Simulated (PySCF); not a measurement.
# TDDFT excited states: C5H8

Species: C5H8.
InChI=1S/C5H8/c1-3-5-4-2/h3-5H,1H2,2H3/b5-4+

Method: PySCF, TDDFT CAM-B3LYP/def2-SVPD, vertical, gas phase, core orbitals frozen in the response. Isolated species at its GFN2-xTB geometry (one conformer only). Torsions of this conformer, `[CH2:1]=[CH:2]/[CH:3]=[CH:4]/[CH3:5]`: C1–C2–C3–C4 180°.

| state | E (eV) | E (kJ/mol) | λ (nm) | f | \|μ\| (D) | symmetry | main configurations (H = HOMO, L = LUMO) |
| --- | --- | --- | --- | --- | --- | --- | --- |
| S1 | 5.89 | 568 | 210.5 | 0.831 | 6.10 | A′ | H→L (98%) |
| S2 | 6.56 | 633 | 189.1 | 0.0015 | 0.24 | – | H→L+1 (76%), H→L+3 (12%) |
| S3 | 6.71 | 647 | 184.8 | 0.0008 | 0.17 | – | H→L+2 (89%) |
| S4 | 6.99 | 674 | 177.4 | 0.016 | 0.78 | A″ | H→L+3 (81%), H→L+1 (11%) |
| S5 | 7.26 | 701 | 170.7 | 0.0007 | 0.16 | – | H→L+4 (92%) |
| S6 | 7.60 | 733 | 163.2 | 0.0016 | 0.23 | – | H-2→L (96%) |
| S7 | 7.91 | 763 | 156.8 | 0.027 | 0.94 | A″ | H→L+5 (86%) |
| S8 | 8.16 | 787 | 152.0 | 0.0026 | 0.29 | A′ | H-1→L (89%) |

Triplets, Tamm–Dancoff:

```csv
state,E (eV),λ (nm),"main configurations (H = HOMO, L = LUMO)"
T1,3.24,382.1,H→L (94%)
T2,5.13,241.7,"H-1→L (47%), H→L+4 (46%)"
T3,6.48,191.3,"H→L+1 (75%), H→L+3 (12%)"
```

The lowest singlet comes at 210 nm (568 kJ/mol) in the ultraviolet; it is strong; its leading configuration is HOMO→LUMO (98%). The lowest level is also the most intense of those listed (f = 0.831). Löwdin shares by element: HOMO carbon 83% or more (atoms not listed hold the other 17%); LUMO carbon 79% or more (atoms not listed hold the other 21%). The oscillator strengths of these states sum to 0.880; summed over the whole spectrum of an exact calculation they would give the number of electrons, 38 (Thomas–Reiche–Kuhn). Weighted by f, the mean energy of these states is 5.98 eV. Of the 8 states listed, 3 reach f = 0.01 and none stays under 0.0005. Symmetry labels in Cs follow from the direction of the transition dipole and are given only for states with f of 0.002 or more. Singlets were solved by full linear response, triplets in the Tamm–Dancoff approximation.

On Arm Neoverse V1, one thread (shared host), this took 17 s.
